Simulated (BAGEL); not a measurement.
# HF/3-21G (density fitting with cc-pvqz-jkfit) run of S2F2 (Thio-thionyl fluoride)

What is the vertical ionisation energy of S2F2 (Thio-thionyl fluoride) at HF/3-21G (density fitting with cc-pvqz-jkfit)? 

The results are computed with BAGEL 1.2.2.

**1. Starting point**

S2F2: 4 atoms, total charge 0, spin state singlet. SMILES: `FS(F)=S`. Geometry: relaxed at PBE0-D4/def2-TZVP.

Bond lengths: F1–S2 1.606 Å, S2–F3 1.606 Å, S2–S4 1.859 Å. Angles: F1–S2–F3 92.0°, F1–S2–S4 107.9°, F3–S2–S4 107.9°.

**2. The energy at HF/3-21G (density fitting with cc-pvqz-jkfit)**

File job.json:

```json
{ "bagel" : [

{
  "title" : "molecule",
  "basis" : "3-21g",
  "df_basis" : "cc-pvqz-jkfit",
  "angstrom" : "true",
  "geometry" : [
    { "atom" : "F", "xyz" : [       0.734930,       0.336790,       1.199050 ] },
    { "atom" : "S", "xyz" : [      -0.480890,      -0.090070,       0.240730 ] },
    { "atom" : "F", "xyz" : [       0.313460,      -1.382440,      -0.286190 ] },
    { "atom" : "S", "xyz" : [      -0.567510,       1.135710,      -1.153590 ] }
  ]
},

{
  "title" : "hf"
},

{
  "title" : "print",
  "file" : "orbitals.molden",
  "orbitals" : "true"
}

]}
```

Command:

```console
$ BAGEL_NUM_THREADS=1 BAGEL job.json > job.out
```

Standard output:

```text
* using 1 threads per process

  ===============================================================
  ===============================================================

  *** Geometry ***

  { "atom" : "F", "xyz" : [      1.388816,      0.636441,      2.265876 ] },
  { "atom" : "S", "xyz" : [     -0.908750,     -0.170208,      0.454914 ] },
  { "atom" : "F", "xyz" : [      0.592354,     -2.612433,     -0.540821 ] },
  { "atom" : "S", "xyz" : [     -1.072438,      2.146181,     -2.179969 ] },

  Number of auxiliary basis functions:      508

  Since a DF basis is specified, we compute 2- and 3-index integrals:
    o Being stored without compression. Storage requirement is 0.008 GB

  Number of basis functions:       44
  Number of electrons      :       50

    * METHOD: MOLECULE                             0.16

  *** RHF ***

  === Nuclear Repulsion ===
   240.6710417106

      * DIIS with orbital gradients will be used.

  === RHF iteration (3-21g) ===
      0       -988.55860067          0.02927152           0.04
      1       -988.69423713          0.01826212           0.03
      2       -988.75334274          0.00165625           0.03
      3       -988.75601779          0.00058918           0.03
      4       -988.75635434          0.00019735           0.03
      5       -988.75638478          0.00006560           0.03
      6       -988.75638849          0.00001938           0.03
      7       -988.75638888          0.00000649           0.03
      8       -988.75638892          0.00000160           0.03
      9       -988.75638892          0.00000075           0.03
     10       -988.75638893          0.00000032           0.03
     11       -988.75638893          0.00000013           0.03
     12       -988.75638893          0.00000005           0.03
     13       -988.75638893          0.00000002           0.03
     14       -988.75638893          0.00000001           0.03
    * SCF iteration converged.

    * Permanent dipole moment:
           (    0.615272,     0.367793,    -0.600370) a.u.

    * METHOD: HF                                   0.56

    * METHOD: PRINT                                0.00

  ===============================================================
```

Wall time 0.9 s (1 thread of Arm Neoverse V2, shared host).

**3. The doublet cation**

File input.json:

```json
{ "bagel": [

{
  "title": "molecule",
  "basis": "3-21g",
  "df_basis": "cc-pvqz-jkfit",
  "angstrom": true,
  "geometry": [
    { "atom": "F", "xyz": [    0.734930,    0.336790,    1.199050 ] },
    { "atom": "S", "xyz": [   -0.480890,   -0.090070,    0.240730 ] },
    { "atom": "F", "xyz": [    0.313460,   -1.382440,   -0.286190 ] },
    { "atom": "S", "xyz": [   -0.567510,    1.135710,   -1.153590 ] }
  ]
},
{
  "title": "uhf",
  "charge": 1,
  "nopen": 1
},
{
  "title": "print",
  "file": "orbitals.molden",
  "orbitals": true
}

]}
```

Command:

```console
$ BAGEL_NUM_THREADS=1 BAGEL input.json > input.out
```

Standard output:

```text
* using 1 threads per process

  ===============================================================
  ===============================================================

  *** Geometry ***

  { "atom" : "F", "xyz" : [      1.388816,      0.636441,      2.265876 ] },
  { "atom" : "S", "xyz" : [     -0.908750,     -0.170208,      0.454914 ] },
  { "atom" : "F", "xyz" : [      0.592354,     -2.612433,     -0.540821 ] },
  { "atom" : "S", "xyz" : [     -1.072438,      2.146181,     -2.179969 ] },

  Number of auxiliary basis functions:      508

  Since a DF basis is specified, we compute 2- and 3-index integrals:
    o Being stored without compression. Storage requirement is 0.008 GB

  Number of basis functions:       44
  Number of electrons      :       50

    * METHOD: MOLECULE                             0.16

  *** Open-shell HF ***

  === Nuclear Repulsion ===
   240.6710417106

      * DIIS with orbital gradients will be used.

  === UHF iteration (3-21g) ===
      0       -988.12128071          0.06188302           0.07
      1       -988.30562862          0.04285823           0.07
      2       -988.36346218          0.02764110           0.07
      3       -988.39585797          0.00268162           0.06
      4       -988.39895098          0.00135041           0.07
      5       -988.39989108          0.00064561           0.07
      6       -988.40017046          0.00033282           0.07
      7       -988.40026555          0.00009127           0.07
      8       -988.40027421          0.00003508           0.07
      9       -988.40027585          0.00001454           0.07
     10       -988.40027614          0.00000701           0.07
     11       -988.40027623          0.00000354           0.06
     12       -988.40027626          0.00000175           0.06
     13       -988.40027627          0.00000108           0.07
     14       -988.40027627          0.00000068           0.07
     15       -988.40027627          0.00000033           0.07
     16       -988.40027627          0.00000018           0.06
     17       -988.40027627          0.00000007           0.06
     18       -988.40027627          0.00000003           0.06
     19       -988.40027627          0.00000002           0.07
     20       -988.40027627          0.00000001           0.07
     21       -988.40027627          0.00000001           0.06
    * SCF iteration converged.

    * S^2 (UHF) is 0.7583

    * Permanent dipole moment:
           (    0.961527,    -0.538575,     0.350543) a.u.

    * METHOD: UHF                                  1.52

    * METHOD: PRINT                                0.00

  ===============================================================
```

Wall time 1.9 s (1 thread of Arm Neoverse V2, shared host).

**4. Summary of results**

At HF/3-21G (density fitting with cc-pvqz-jkfit):

| quantity | value |
| --- | --- |
| singlet S2F2: total energy | -988.75639 Eh |
| singlet S2F2: dipole moment | 2.38 D |
| singlet S2F2: HOMO energy | -10.87 eV |
| singlet S2F2: LUMO energy | 1.54 eV |
| singlet S2F2: HOMO–LUMO gap | 12.40 eV |
| doublet cation: total energy | -988.40028 Eh |
| doublet cation: ⟨S²⟩ | 0.758 |
| vertical ionisation energy (to the doublet cation) | 9.690 eV |

In words: Removing an electron at fixed nuclei costs 9.69 eV (223 kcal/mol). −ε(HOMO) before ionisation, 10.87 eV, is 1.17 eV above this ionisation energy.
